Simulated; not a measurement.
Saddle point of C2H5FO, closed shell (C₂H₅FO (OCCF) → C₂H₃F (C=CF) + H₂O; bonds formed: O1–H8; bonds broken: O1–C2, C5–H8), PBE0-D4/def2-TZVP structure:

```
9
angstrom
O -1.3073 -0.4395 0.5724
C 0.3143 -0.5767 -0.2430
H -0.0055 -0.8784 -1.2341
H 0.7210 -1.3615 0.3839
C 0.6665 0.7713 -0.0262
F 1.5361 1.0108 1.0109
H 0.8573 1.4258 -0.8706
H -0.7224 0.6161 0.4300
H -2.0598 -0.5679 -0.0232
```

Energies are electronic, without zero-point energy. Barriers and step energies count from the start structure reached by relaxing down the imaginary mode; all methods use the PBE0-D4 structures, on which another method's saddle can fall below an end. Computed with an electronic-structure code (basis: def2-TZVPP, with def2-QZVPP for the basis limit); correlated methods freeze the cores. B3LYP uses VWN-RPA correlation. Extrapolation: Hartree–Fock as exp(−7.88 √X), correlation as X^−2.97.

```csv
method,barrier (kcal/mol),step energy (kcal/mol)
SPW92,62.14,15.19
PBE-D4,64.15,9.26
BLYP-D4,64.18,5.56
r2SCAN-D4,69.79,10.37
B97M-V,73.42,9.69
PBE0-D4,?,12.12
B3LYP-D4,71.49,8.30
r2SCAN0-D4,76.04,12.35
BHLYP-D4,81.22,11.43
CAM-B3LYP-D4,74.71,10.85
wB97X-V,76.67,13.07
wB97M-V,73.72,10.20
B2PLYP,73.29,8.51
PBE-QIDH,77.91,12.99
RPA on PBE,?,10.03
HF,?,10.46
MP2,75.20,9.42
CCSD,80.37,9.92
CCSD(T),76.08,9.14
```

Task: Fill in the withheld barriers. (An estimate is asked for; the value comes from the calculation.)

Result: By the calculation: PBE0-D4 73.06; HF 94.53; RPA on PBE 74.26 kcal/mol. Each is the energy of the saddle less that of the start structure, by the same method.

For comparison, the barrier by CCSD(T) at an estimated basis limit (MP2 extrapolated from triple and quadruple zeta, plus CCSD(T) − MP2 in triple zeta) is 75.49 kcal/mol.

No T1 diagnostic of these runs exceeds 0.018.

For scale, one of the runs: CCSD(T)/def2-TZVPP, 194 basis functions (an equivalent command: `dft run in.yaml --threads 4`). Time: 49 s of wall clock on 4 CPU threads; the host was shared. Peak host memory: 2.4 GiB.
